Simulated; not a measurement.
Reactions of C$_{5}$H$_{6}$O, SMILES `C=C1OC=C1C`.

Calculated with an electronic-structure code (gas phase, PBE0-D4/def2-TZVP geometries, no zero-point term in ΔE). CCSD(T)/CBS is the MP2 limit (def2-TZVPP, def2-QZVPP) plus CCSD(T) − MP2 in def2-TZVPP, frozen cores. This one scheme is used for every species, atoms too. DFT in def2-TZVPP. No spin–orbit coupling; open shells (•) take unrestricted orbitals. Spin–orbit coupling would lower the free atoms: a little for C, O. One conformer a species, not always the lowest.

| reaction | CCSD(T)/CBS(def2) (kcal/mol) |
| --- | --- |
| `C=C1OC=C1C` → 5 C• + 6 H• + O• | 1246.3 |
| `C=C1OC=C1C` → `C=C1C=C1OC` | ? |
| `C=C1OC=C1C` → `CC(C)=C=C=O` | -13.4 |
| `C=C1OC=C1C` → `C#CCC(C)=O` | -13.9 |

(1) Fill in the missing values. (Best estimate.)

Largest T1 diagnostic: 0.016, for `CC(C)=C=C=O`.

Answers

(1) The program gave: `C=C1OC=C1C` → `C=C1C=C1OC`: +30.4 kcal/mol.

Wall times of runs on species here: CCSD(T)/def2-TZVPP single point (4 runs), 57 s to 4.5 min each. They ran on 4 threads of Arm Neoverse V1 or Intel Xeon 6975P-C. Shared hosts; development build.
